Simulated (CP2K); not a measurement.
# C2HClF2 (SMILES F/C=C(/F)Cl): a chain of runs, part 2 of 2

CP2K 2026.2.

### Step 4. A band of images between two shapes at GFN2-xTB (band type D-NEB, end cart set, images 7, spring 0.01 Eh/bohr^2) (run 3)

start.xyz

```xyz
6

F      8.003032    10.227217     9.751697
C      8.999916     9.579611    10.353890
C     10.025493     9.084459     9.673037
F     10.996968     8.443989    10.330856
Cl    10.267111     9.169055     7.983781
H      8.892364     9.500100    11.424768
```

end.xyz

```xyz
6

F      8.347250     9.090373    11.516219
C      8.774178     9.560861    10.342087
C      9.815522     9.036172     9.707820
F     10.518412     8.009314    10.181922
Cl    10.377835     9.622311     8.202573
H      8.199328    10.390686     9.966714
```

gas.inp

```
&GLOBAL
 PROJECT_NAME gas
 RUN_TYPE BAND
 PRINT_LEVEL LOW
&END GLOBAL

&FORCE_EVAL
 METHOD QUICKSTEP
 &DFT
  CHARGE 0
  MULTIPLICITY 1
  &QS
   METHOD XTB
   EPS_DEFAULT 1.0E-10
   &XTB
    GFN_TYPE TBLITE
    &TBLITE
     METHOD GFN2
    &END TBLITE
    CHECK_ATOMIC_CHARGES F
   &END XTB
  &END QS
  &POISSON
   PERIODIC NONE
   POISSON_SOLVER ANALYTIC
  &END POISSON
  &SCF
   SCF_GUESS ATOMIC
   EPS_SCF 1.0E-07
   MAX_SCF 150
   ADDED_MOS 2
   &DIAGONALIZATION
    ALGORITHM STANDARD
   &END DIAGONALIZATION
   &MIXING
    METHOD DIRECT_P_MIXING
    ALPHA 0.4
   &END MIXING
   &SMEAR ON
    METHOD FERMI_DIRAC
    ELECTRONIC_TEMPERATURE [K] 300
   &END SMEAR
  &END SCF
  &PRINT
   &MULLIKEN OFF
   &END MULLIKEN
   &HIRSHFELD OFF
   &END HIRSHFELD
  &END PRINT
 &END DFT
 &SUBSYS
  &CELL
   ABC [angstrom] 19 18.4 19.5
   PERIODIC NONE
  &END CELL
  &TOPOLOGY
   COORD_FILE_NAME start.xyz
   COORD_FILE_FORMAT XYZ
  &END TOPOLOGY
 &END SUBSYS
&END FORCE_EVAL

&MOTION
 &BAND
  BAND_TYPE D-NEB
  NUMBER_OF_REPLICA 7
  K_SPRING 0.01
  ROTATE_FRAMES T
  ALIGN_FRAMES T
  &CONVERGENCE_CONTROL
   MAX_FORCE 0.001
   RMS_FORCE 0.0007
   MAX_DR 0.005
   RMS_DR 0.003
  &END CONVERGENCE_CONTROL
  &OPTIMIZE_BAND
   OPT_TYPE DIIS
   &DIIS
    MAX_STEPS 60
    N_DIIS 3
    NO_LS T
    STEPSIZE 1.0
    MAX_STEPSIZE 2.0
   &END DIIS
  &END OPTIMIZE_BAND
  &REPLICA
   COORD_FILE_NAME start.xyz
  &END REPLICA
  &REPLICA
   COORD_FILE_NAME end.xyz
  &END REPLICA
  &PROGRAM_RUN_INFO
   INITIAL_CONFIGURATION_INFO T
  &END PROGRAM_RUN_INFO
  &CONVERGENCE_INFO ON
  &END CONVERGENCE_INFO
 &END BAND
 &PRINT
  &RESTART OFF
  &END RESTART
  &RESTART_HISTORY OFF
  &END RESTART_HISTORY
 &END PRINT
&END MOTION
```

Launch:

```
$ OMP_NUM_THREADS=1 cp2k.psmp -i gas.inp > gas.out 2>&1
```

Output:

```text
CP2K| version string:                                       CP2K version 2026.2
 CP2K| Input file name                                                   gas.inp

 GLOBAL| Basis set file name                                           BASIS_SET
 GLOBAL| Potential file name                                           POTENTIAL
 GLOBAL| Coordinate file name                                          start.xyz
 GLOBAL| Method name                                                        CP2K
 GLOBAL| Project name                                                        gas
 GLOBAL| Run type                                                           BAND
 GLOBAL| FFT library                                                       FFTW3
 GLOBAL| Diagonalization library                                       ScaLAPACK
 GLOBAL| Global print level                                                  LOW
 GLOBAL| Total number of message passing processes                             1
 GLOBAL| Number of threads for this process                                    1
 GLOBAL| CPU model name           Intel(R) Xeon(R) Platinum 8259CL CPU @ 2.50GHz

 GENERATE|  Preliminary Number of Bonds generated:                             0
 GENERATE|  Achieved consistency in connectivity generation.

                  #####   #####        #     #   #     #       #
                 #     # #     #      #    ##### #     #   # #####  ####
                 #     # #           #       #   ###   #       #   #    #
                 #     #  #####     #        #   #  #  #   #   #   ######
                 #   # #       #   #         #   #   # #   #   #   #
                 #    #  #     #  #          #   #  #  # # #   #    #   #
                  #### #  #####  #           #   ###   ##  #   #     ###

                                   GFN2-xTB
                                 Version 0.0

 TOTAL NUMBERS AND MAXIMUM NUMBERS

  Total number of            - Atomic kinds:                                   4
                             - Atoms:                                          6
                             - Shell sets:                                    12
                             - Shells:                                        12
                             - Primitive Cartesian functions:                 46
                             - Cartesian basis functions:                     27
                             - Spherical basis functions:                     26

  Maximum angular momentum of the orbital basis functions:                     2

 SCF PARAMETERS         Density guess:                                    ATOMIC
                        --------------------------------------------------------
                        max_scf:                                             150
                        max_scf_history:                                       0
                        max_diis:                                              4
                        --------------------------------------------------------
                        eps_scf:                                        1.00E-07
                        eps_scf_history:                                0.00E+00
                        eps_diis:                                       1.00E-01
                        eps_eigval:                                     1.00E-05
                        --------------------------------------------------------
                        level_shift [a.u.]:                             0.000000
                        added MOs                                        11    0
                        --------------------------------------------------------
                        Mixing method:                           DIRECT_P_MIXING
                        --------------------------------------------------------
                        Smear method:                                FERMI_DIRAC
                        Electronic temperature [K]:                        300.0
                        Electronic temperature [a.u.]:                  9.50E-04
                        Accuracy threshold:                             1.00E-10
                        --------------------------------------------------------
                        No outer SCF
 NEB| Replica_env Setup. START
  (   0 :    0,   0)
 NEB| Replica_env Setup. END

 *******************************************************************************
 *******************************************************************************
 **                                                                           **
 **  ########     ###    ##    ## ########    Nudged Elastic Band Method      **
 **  ##     ##   ## ##   ###   ## ##     ##   String Method                   **
 **  ##     ##  ##   ##  ####  ## ##     ##                                   **
 **  ########  ##     ## ## ## ## ##     ##   Number of Images :            7 **
 **  ##     ## ######### ##  #### ##     ##   Number of Replicas:           1 **
 **  ##     ## ##     ## ##   ### ##     ##   Number of Procs/Rep:          1 **
 **  ########  ##     ## ##    ## ########                                    **
 **                                           T. Laino  2009 - 2015           **
 *******************************************************************************
 *******************************************************************************

 NEB| Building initial set of coordinates. START
 NEB| The number of replica in the input is different from the number
 NEB| of replica requested for NEB. More Replica will be interpolated.
 NEB| Therefore the possibly provided velocities will not be read.

[... 112 lines left out ...]
 BAND TOTAL ENERGY [au]        =                             -124.35965933198507
[... 29 lines left out ...]
 BAND TOTAL ENERGY [au]        =                             -129.25672587208038
[... 35 lines left out ...]
 BAND TOTAL ENERGY [au]        =                             -130.50780530250978
[... 35 lines left out ...]
 BAND TOTAL ENERGY [au]        =                             -130.80841115747830
[... 35 lines left out ...]
 BAND TOTAL ENERGY [au]        =                             -130.89359173371321
[... 35 lines left out ...]
 BAND TOTAL ENERGY [au]        =                             -130.91447325464335
[... 35 lines left out ...]
 BAND TOTAL ENERGY [au]        =                             -130.92301286989189
[... 35 lines left out ...]
 BAND TOTAL ENERGY [au]        =                             -130.92182987863845
[... 35 lines left out ...]
 BAND TOTAL ENERGY [au]        =                             -130.91566574782507
[... 35 lines left out ...]
 BAND TOTAL ENERGY [au]        =                             -130.91174435293885
[... 35 lines left out ...]
 BAND TOTAL ENERGY [au]        =                             -130.90626536009310
[... 35 lines left out ...]
 BAND TOTAL ENERGY [au]        =                             -130.90345151191792
[... 35 lines left out ...]
 BAND TOTAL ENERGY [au]        =                             -130.90034544825559
[... 35 lines left out ...]
 BAND TOTAL ENERGY [au]        =                             -130.89640815223345
[... 35 lines left out ...]
 BAND TOTAL ENERGY [au]        =                             -130.89346133347615
[... 35 lines left out ...]
 BAND TOTAL ENERGY [au]        =                             -130.89114566394795
[... 35 lines left out ...]
 BAND TOTAL ENERGY [au]        =                             -130.88800024643712
[... 35 lines left out ...]
 BAND TOTAL ENERGY [au]        =                             -130.88590797282987
[... 35 lines left out ...]
 BAND TOTAL ENERGY [au]        =                             -130.88280770781461
[... 35 lines left out ...]
 BAND TOTAL ENERGY [au]        =                             -130.87999835340716
[... 35 lines left out ...]
 BAND TOTAL ENERGY [au]        =                             -130.87783726705823
[... 35 lines left out ...]
 BAND TOTAL ENERGY [au]        =                             -130.87449564406799
[... 35 lines left out ...]
 BAND TOTAL ENERGY [au]        =                             -130.87243670114322
[... 35 lines left out ...]
 BAND TOTAL ENERGY [au]        =                             -130.87022213955561
[... 35 lines left out ...]
 BAND TOTAL ENERGY [au]        =                             -130.86821706977540
[... 35 lines left out ...]
 BAND TOTAL ENERGY [au]        =                             -130.86662301075609
[... 35 lines left out ...]
 BAND TOTAL ENERGY [au]        =                             -130.86455623895822
[... 35 lines left out ...]
 BAND TOTAL ENERGY [au]        =                             -130.86262811454921
[... 35 lines left out ...]
 BAND TOTAL ENERGY [au]        =                             -130.85976621210398
[... 8 lines left out ...]
 *******************************************************************************
 BAND TYPE                     =                                           D-NEB
 BAND TYPE OPTIMIZATION        =                                            DIIS
 STEP NUMBER                   =                                              57
 NUMBER OF NEB REPLICA         =                                               7
 DISTANCES REP =        2.064448        2.235502        1.745872        1.251638
                        0.996808        1.030563
 ENERGIES [au] =      -18.764101      -18.645061      -18.592341      -18.617471
                      -18.724591      -18.759557      -18.761864
 BAND TOTAL ENERGY [au]        =                             -130.85941960047134
 *******************************************************************************
 *******************************************************************************
 RMS DISPLACEMENT              =      0.0013636437     [    0.0030000000 ] (YES)
 MAX DISPLACEMENT              =      0.0065268096     [    0.0050000000 ] ( NO)
 RMS FORCE                     =      0.0020636858     [    0.0007000000 ] ( NO)
 MAX FORCE                     =      0.0071015914     [    0.0010000000 ] ( NO)
 *******************************************************************************

 *******************************************************************************
 BAND TYPE                     =                                           D-NEB
 BAND TYPE OPTIMIZATION        =                                            DIIS
 STEP NUMBER                   =                                              58
 NUMBER OF NEB REPLICA         =                                               7
 DISTANCES REP =        2.071282        2.234452        1.743715        1.255393
                        0.999557        1.035665
 ENERGIES [au] =      -18.764101      -18.644352      -18.592452      -18.617102
                      -18.724285      -18.759538      -18.761864
 BAND TOTAL ENERGY [au]        =                             -130.85814105042292
 *******************************************************************************
 *******************************************************************************
 RMS DISPLACEMENT              =      0.0020590697     [    0.0030000000 ] (YES)
 MAX DISPLACEMENT              =      0.0071080730     [    0.0050000000 ] ( NO)
 RMS FORCE                     =      0.0024523010     [    0.0007000000 ] ( NO)
 MAX FORCE                     =      0.0107853563     [    0.0010000000 ] ( NO)
 *******************************************************************************

 *******************************************************************************
 BAND TYPE                     =                                           D-NEB
 BAND TYPE OPTIMIZATION        =                                            DIIS
 STEP NUMBER                   =                                              59
 NUMBER OF NEB REPLICA         =                                               7
 DISTANCES REP =        2.070886        2.228469        1.739379        1.257216
                        1.000834        1.036360
 ENERGIES [au] =      -18.764101      -18.643984      -18.592439      -18.616928
                      -18.724136      -18.759522      -18.761864
 BAND TOTAL ENERGY [au]        =                             -130.85747732073170
 *******************************************************************************
 *******************************************************************************
 RMS DISPLACEMENT              =      0.0011218259     [    0.0030000000 ] (YES)
 MAX DISPLACEMENT              =      0.0061080460     [    0.0050000000 ] ( NO)
 RMS FORCE                     =      0.0020771014     [    0.0007000000 ] ( NO)
 MAX FORCE                     =      0.0081463474     [    0.0010000000 ] ( NO)
 *******************************************************************************

 *******************************************************************************
 BAND TYPE                     =                                           D-NEB
 BAND TYPE OPTIMIZATION        =                                              SD
 STEP NUMBER                   =                                              60
 NUMBER OF NEB REPLICA         =                                               7
 DISTANCES REP =        2.077351        2.227406        1.737212        1.260830
                        1.003509        1.041713
 ENERGIES [au] =      -18.764101      -18.643293      -18.592544      -18.616569
                      -18.723825      -18.759506      -18.761864
 BAND TOTAL ENERGY [au]        =                             -130.85621683667014
 *******************************************************************************
 *******************************************************************************
 RMS DISPLACEMENT              =      0.0020771014     [    0.0030000000 ] (YES)
 MAX DISPLACEMENT              =      0.0081463474     [    0.0050000000 ] ( NO)
 RMS FORCE                     =      0.0024891568     [    0.0007000000 ] ( NO)
 MAX FORCE                     =      0.0117603216     [    0.0010000000 ] ( NO)
 *******************************************************************************

 dump_neb_final: Band task not yet converged, writing XYZ trajectory anyway:
  gas-FINAL-1.xyz

 dump_neb_final: Done!

 MEMORY| Estimated peak process memory [MiB]                                 197

 -------------------------------------------------------------------------------
 -                                                                             -
 -                                T I M I N G                                  -
 -                                                                             -
 -------------------------------------------------------------------------------
 SUBROUTINE                       CALLS  ASD         SELF TIME        TOTAL TIME
                                MAXIMUM       AVERAGE  MAXIMUM  AVERAGE  MAXIMUM
 CP2K                                 1  1.0    0.006    0.006   41.890   41.890
 neb                                  1  2.0   41.842   41.842   41.874   41.874
 -------------------------------------------------------------------------------

 -------------------------------------------------------------------------------
```

Run time: 43 s. Hardware: 1 thread of Intel Xeon Platinum 8259CL at 2.50GHz (Skylake/Cascade Lake), shared host; peak memory 0.19 GiB.

The run stopped without converging.

### Step 5. What came out

The summary covers parts 1 to 2.

| quantity | value |
| --- | --- |
| run 1, GFN2-xTB: total energy at the end | -18.76410 Eh |
| run 1, GFN2-xTB: dipole moment (from atomic charges alone) | 1.20 D |
| run 2, GFN2-xTB: total energy at the end | -18.76186 Eh |
| run 2, GFN2-xTB: dipole moment (from atomic charges alone) | 1.74 D |
| run 3, GFN2-xTB | no result (not converged) |

What this shows: The dipole (run 1, GFN2-xTB) comes from point charges on the atoms alone, without atomic dipoles, so it is partial. The optimisation (run 1, GFN2-xTB) took 1 steps and changed the energy by -0.000 eV. The dipole (run 2, GFN2-xTB) comes from point charges on the atoms alone, without atomic dipoles, so it is partial. The optimisation (run 2, GFN2-xTB) took 11 steps and changed the energy by -1.568 eV. 1 of the 3 runs did not end normally.
